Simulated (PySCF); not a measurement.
**Excitation energies in several basis sets**

2-methoxyethanol, C3H8O2.
InChI=1S/C3H8O2/c1-5-3-2-4/h4H,2-3H2,1H3

TDDFT with PBE0 (PySCF), vertical singlets, core orbitals frozen in the response, spherical d and f functions. Geometry: PBE0-D3(BJ)/def2-SVP, one conformer, isolated molecule.

**Question.** Compare 6-31G*, 6-31+G*, def2-SVP, aug-cc-pVDZ, def2-TZVP and def2-TZVPD for this molecule.

**Answer.** 

```json
{"basis": "6-31G*", "functions": "86", "diffuse": "no", "S1 (eV)": "8.48", "S2 (eV)": "8.52", "S3 (eV)": "9.33", "S4 (eV)": "9.56", "S5 (eV)": "9.77", "LUMO (eV)": "2.62", "α (au)": "40.3"}
{"basis": "6-31+G*", "functions": "106", "diffuse": "yes", "S1 (eV)": "7.04", "S2 (eV)": "7.11", "S3 (eV)": "7.44", "S4 (eV)": "7.47", "S5 (eV)": "7.62", "LUMO (eV)": "0.49", "α (au)": "45.7"}
{"basis": "def2-SVP", "functions": "110", "diffuse": "no", "S1 (eV)": "8.00", "S2 (eV)": "8.06", "S3 (eV)": "8.67", "S4 (eV)": "8.90", "S5 (eV)": "8.96", "LUMO (eV)": "1.82", "α (au)": "41.4"}
{"basis": "aug-cc-pVDZ", "functions": "187", "diffuse": "yes", "S1 (eV)": "6.61", "S2 (eV)": "6.76", "S3 (eV)": "7.09", "S4 (eV)": "7.13", "S5 (eV)": "7.19", "LUMO (eV)": "-0.07", "α (au)": "50.9"}
{"basis": "def2-TZVP", "functions": "203", "diffuse": "no", "S1 (eV)": "7.54", "S2 (eV)": "7.66", "S3 (eV)": "8.26", "S4 (eV)": "8.33", "S5 (eV)": "8.48", "LUMO (eV)": "1.21", "α (au)": "47.4"}
{"basis": "def2-TZVPD", "functions": "263", "diffuse": "yes", "S1 (eV)": "6.86", "S2 (eV)": "6.99", "S3 (eV)": "7.47", "S4 (eV)": "7.52", "S5 (eV)": "7.54", "LUMO (eV)": "0.28", "α (au)": "50.8"}
```

States are compared by their number. Against the largest diffuse basis here (def2-TZVPD, itself not a converged limit), sets without diffuse functions differ by up to 1.61 eV in S1 and 2.23 eV in S5; the smaller diffuse sets differ by up to 0.26 and 0.35 eV. S1 is led by HOMO→LUMO (72%) in 6-31G* and by HOMO-1→LUMO (52%) in def2-TZVPD. State by state, the largest deviation of a set without diffuse functions is S1 1.61, S2 1.53, S3 1.85, S4 2.04, S5 2.23 eV. The same number needn't mean the same state in each row. Against def2-TZVPD the polarisability deviates by -21% in 6-31G*, -10% in 6-31+G*, -18% in def2-SVP, 0% in aug-cc-pVDZ, -7% in def2-TZVP. A single + in a Pople set puts diffuse functions on heavy atoms only.

Wall-clock times with 13 atoms in the input: TDDFT PBE0/6-31G*, 13 s; TDDFT PBE0/6-31+G*, 17 s; TDDFT PBE0/def2-SVP, 17 s; TDDFT PBE0/aug-cc-pVDZ, 34 s; TDDFT PBE0/def2-TZVP, 40 s; TDDFT PBE0/def2-TZVPD, 60 s. They ran on one thread of Arm Neoverse N1. Each time covers all that its run computed. The hosts were shared, so the times are rough.
